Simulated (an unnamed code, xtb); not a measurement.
## C2H4ClF: which of two conformers lies lower

Structure a: `FCCCl`, a singlet. Structure b: `FCCCl`, a singlet. Both are isolated molecules in the gas phase, relaxed with PBE0-D3(BJ)/def2-SVP.

a (Å):

```xyz
8

C     0.5442   -0.3140   -0.2157
C    -0.6109   -1.2763   -0.3751
Cl   -0.3296   -2.3232   -1.7864
F     0.3080    0.4809    0.8746
H    -0.7125   -1.9143    0.5134
H     0.6441    0.3169   -1.1145
H    -1.5529   -0.7329   -0.5305
H     1.4865   -0.8675   -0.0687
```

b (Å):

```yaml
atoms:
  - { symbol: C, position_ang: [-1.7085, -1.1549, 1.8277] }
  - { symbol: C, position_ang: [-0.6816, -0.4498, 2.6715] }
  - { symbol: Cl, position_ang: [0.9631, -1.0776, 2.3930] }
  - { symbol: F, position_ang: [-1.5161, -0.8939, 0.5018] }
  - { symbol: H, position_ang: [-1.6592, -2.2447, 1.9913] }
  - { symbol: H, position_ang: [-2.7131, -0.7985, 2.1212] }
  - { symbol: H, position_ang: [-0.9173, -0.5821, 3.7371] }
  - { symbol: H, position_ang: [-0.6690, 0.6247, 2.4415] }
```

Estimate E(b) − E(a) at the level CCSD(T)/def2-TZVP.

Too close to call at this level: CCSD(T)/def2-TZVP gives E(b) − E(a) = +0.55 kcal/mol.

Level by level:

```csv
level,geometry,E(b) − E(a) (kcal/mol),departure from the last row (kcal/mol),"job, with rough time for the two"
PBE0-D3(BJ)/def2-SVP,PBE0-D3(BJ)/def2-SVP,+0.50,−0.05,"optimisation, 14 s"
HF/def2-TZVP,PBE0-D3(BJ)/def2-SVP,+0.75,+0.20,part of the CCSD(T) run
MP2/def2-TZVP,PBE0-D3(BJ)/def2-SVP,+0.55,0.00,part of the CCSD(T) run
CCSD(T)/def2-TZVP,PBE0-D3(BJ)/def2-SVP,+0.55,,"single point, 54 s"
```

The largest departure from CCSD(T)/def2-TZVP is that of HF/def2-TZVP, 0.20 kcal/mol. Levels run at GFN2-xTB geometries aren't shown.

With harmonic frequencies from PBE0-D3(BJ)/def2-SVP (ideal gas, rigid rotor, one conformer each, 298.15 K, 1 atm): the zero-point term adds −0.04 kcal/mol; ΔH is +0.44 and ΔG +0.51 kcal/mol.

The correlated steps freeze 8 core orbitals. Mirror images aren't counted in ΔG. Run with the unnamed code; the last row on 2 threads of Arm Neoverse V1 on a shared host.
